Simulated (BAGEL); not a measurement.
# HF/3-21G (density fitting with qzvpp-jkfit) run of BPH4Cl− (SMILES P[BH2-]Cl)

What is the vertical ionisation energy of BPH4Cl− at HF/3-21G (density fitting with qzvpp-jkfit)? 

The results are computed with BAGEL 1.2.2.

### 1 Starting point

BPH4Cl− has 7 atoms, charge -1, and is taken as a singlet. SMILES: `P[BH2-]Cl`. The coordinates come from a GFN2-xTB relaxation. This is one conformer, not always the lowest.

Bond lengths: P1–B2 1.984 Å, B2–Cl3 1.855 Å, P1–H4 1.383 Å, P1–H5 1.384 Å, B2–H6 1.199 Å, B2–H7 1.201 Å. Angles: P1–B2–Cl3 106.9°, P1–B2–H6 110.8°, P1–B2–H7 108.7°, Cl3–B2–H6 108.2°, Cl3–B2–H7 108.1°, B2–P1–H4 98.3°, B2–P1–H5 96.7°, H6–B2–H7 113.9°, H4–P1–H5 91.2°.

### 2 The energy at HF/3-21G (density fitting with qzvpp-jkfit)

input.json reads:

```json
{ "bagel" : [

{
  "title" : "molecule",
  "basis" : "3-21g",
  "df_basis" : "qzvpp-jkfit",
  "angstrom" : true,
  "geometry" : [
    { "atom" : "P", "xyz" : [   -1.254890,    0.303230,   -0.113500 ] },
    { "atom" : "B", "xyz" : [    0.635280,   -0.030820,    0.389500 ] },
    { "atom" : "Cl", "xyz" : [    0.664850,   -1.615020,    1.354400 ] },
    { "atom" : "H", "xyz" : [   -1.363360,   -0.640060,   -1.119330 ] },
    { "atom" : "H", "xyz" : [   -1.001300,    1.302730,   -1.037310 ] },
    { "atom" : "H", "xyz" : [    1.315820,   -0.173880,   -0.586990 ] },
    { "atom" : "H", "xyz" : [    1.003600,    0.853800,    1.113230 ] }
  ]
},
{ "title" : "hf", "charge" : -1 },
{ "title" : "print", "file" : "orbitals.molden", "orbitals" : true }

]}
```

Launch:

```bash
$ BAGEL_NUM_THREADS=1 BAGEL input.json > input.out
```

Output:

```text
* using 1 threads per process

  ===============================================================
  ===============================================================

  *** Geometry ***

  { "atom" : "P", "xyz" : [     -2.371398,      0.573022,     -0.214484 ] },
  { "atom" : "B", "xyz" : [      1.200505,     -0.058241,      0.736048 ] },
  { "atom" : "Cl", "xyz" : [      1.256384,     -3.051945,      2.559445 ] },
  { "atom" : "H", "xyz" : [     -2.576377,     -1.209538,     -2.115227 ] },
  { "atom" : "H", "xyz" : [     -1.892183,      2.461803,     -1.960232 ] },
  { "atom" : "H", "xyz" : [      2.486539,     -0.328586,     -1.109250 ] },
  { "atom" : "H", "xyz" : [      1.896529,      1.613448,      2.103700 ] },

  Number of auxiliary basis functions:      403

  Since a DF basis is specified, we compute 2- and 3-index integrals:
    o Being stored without compression. Storage requirement is 0.006 GB

  Number of basis functions:       43
  Number of electrons      :       41

    * METHOD: MOLECULE                             0.09

  *** RHF ***

  === Nuclear Repulsion ===
   125.2316167133

      * DIIS with orbital gradients will be used.

  === RHF iteration (3-21g) ===
      0       -823.15812663          0.01241817           0.02
      1       -823.20449318          0.00289243           0.02
      2       -823.20795315          0.00084124           0.02
      3       -823.20827825          0.00011132           0.02
      4       -823.20828631          0.00003116           0.02
      5       -823.20828689          0.00000704           0.02
      6       -823.20828693          0.00000158           0.02
      7       -823.20828693          0.00000034           0.02
      8       -823.20828693          0.00000010           0.02
      9       -823.20828693          0.00000003           0.02
     10       -823.20828693          0.00000001           0.02
    * SCF iteration converged.

    * Permanent dipole moment:
           (    0.255002,    -0.031217,     0.394218) a.u.

    * METHOD: HF                                   0.26

    * METHOD: PRINT                                0.00

  ===============================================================
```

Run time: 0.52 s. Hardware: 1 thread of Arm Neoverse V2, shared host; peak memory 0.082 GiB.

### 3 Doublet neutral BPH4Cl, same level

job.json reads:

```json
{ "bagel" : [

{
  "title" : "molecule",
  "basis" : "3-21g",
  "df_basis" : "qzvpp-jkfit",
  "angstrom" : true,
  "geometry" : [
    { "atom" : "P", "xyz" : [   -1.254890,    0.303230,   -0.113500 ] },
    { "atom" : "B", "xyz" : [    0.635280,   -0.030820,    0.389500 ] },
    { "atom" : "Cl", "xyz" : [    0.664850,   -1.615020,    1.354400 ] },
    { "atom" : "H", "xyz" : [   -1.363360,   -0.640060,   -1.119330 ] },
    { "atom" : "H", "xyz" : [   -1.001300,    1.302730,   -1.037310 ] },
    { "atom" : "H", "xyz" : [    1.315820,   -0.173880,   -0.586990 ] },
    { "atom" : "H", "xyz" : [    1.003600,    0.853800,    1.113230 ] }
  ]
},
{
  "title" : "uhf",
  "charge" : 0,
  "nopen" : 1
},
{
  "title" : "print",
  "file" : "orbitals.molden",
  "orbitals" : true
}

]}
```

Launch:

```bash
$ BAGEL_NUM_THREADS=1 BAGEL job.json > job.out
```

Output:

```text
* using 1 threads per process

  ===============================================================
  ===============================================================

  *** Geometry ***

  { "atom" : "P", "xyz" : [     -2.371398,      0.573022,     -0.214484 ] },
  { "atom" : "B", "xyz" : [      1.200505,     -0.058241,      0.736048 ] },
  { "atom" : "Cl", "xyz" : [      1.256384,     -3.051945,      2.559445 ] },
  { "atom" : "H", "xyz" : [     -2.576377,     -1.209538,     -2.115227 ] },
  { "atom" : "H", "xyz" : [     -1.892183,      2.461803,     -1.960232 ] },
  { "atom" : "H", "xyz" : [      2.486539,     -0.328586,     -1.109250 ] },
  { "atom" : "H", "xyz" : [      1.896529,      1.613448,      2.103700 ] },

  Number of auxiliary basis functions:      403

  Since a DF basis is specified, we compute 2- and 3-index integrals:
    o Being stored without compression. Storage requirement is 0.006 GB

  Number of basis functions:       43
  Number of electrons      :       41

    * METHOD: MOLECULE                             0.09

  *** Open-shell HF ***

  === Nuclear Repulsion ===
   125.2316167133

      * DIIS with orbital gradients will be used.

  === UHF iteration (3-21g) ===
      0       -823.03350791          0.02387486           0.04
      1       -823.08433330          0.00754076           0.04
      2       -823.09025016          0.00289582           0.04
      3       -823.09144448          0.00123749           0.04
      4       -823.09199033          0.00054617           0.04
      5       -823.09217079          0.00021963           0.04
      6       -823.09221002          0.00010538           0.04
      7       -823.09222034          0.00006869           0.04
      8       -823.09222575          0.00003009           0.04
      9       -823.09222635          0.00001584           0.04
     10       -823.09222651          0.00001097           0.04
     11       -823.09222664          0.00000557           0.04
     12       -823.09222669          0.00000151           0.04
     13       -823.09222669          0.00000048           0.04
     14       -823.09222669          0.00000024           0.04
     15       -823.09222669          0.00000014           0.04
     16       -823.09222669          0.00000007           0.04
     17       -823.09222669          0.00000003           0.04
     18       -823.09222669          0.00000002           0.04
     19       -823.09222669          0.00000001           0.04
    * SCF iteration converged.

    * S^2 (UHF) is 0.7598

    * Permanent dipole moment:
           (    1.663648,    -1.221609,     1.298367) a.u.

    * METHOD: UHF                                  0.87

    * METHOD: PRINT                                0.00

  ===============================================================
```

Run time: 1.1 s. Hardware: 1 thread of Arm Neoverse V2, shared host; peak memory 0.082 GiB.

### 4 Outcome

Level: HF/3-21G (density fitting with qzvpp-jkfit).

| quantity | value |
| --- | --- |
| singlet BPH4Cl−: total energy | -823.20829 Eh |
| singlet BPH4Cl−: HOMO energy | -4.11 eV |
| singlet BPH4Cl−: LUMO energy | 10.20 eV |
| singlet BPH4Cl−: HOMO–LUMO gap (to an unbound level, set by the basis) | 14.31 eV |
| doublet neutral BPH4Cl: total energy | -823.09223 Eh |
| doublet neutral BPH4Cl: dipole moment | 6.20 D |
| doublet neutral BPH4Cl: ⟨S²⟩ | 0.760 |
| vertical detachment energy (to the doublet neutral) | 3.158 eV |

**Reading.** The vertical ionisation energy comes to 3.16 eV (73 kcal/mol). −ε(HOMO) before ionisation, 4.11 eV, is 0.95 eV above this ionisation energy.
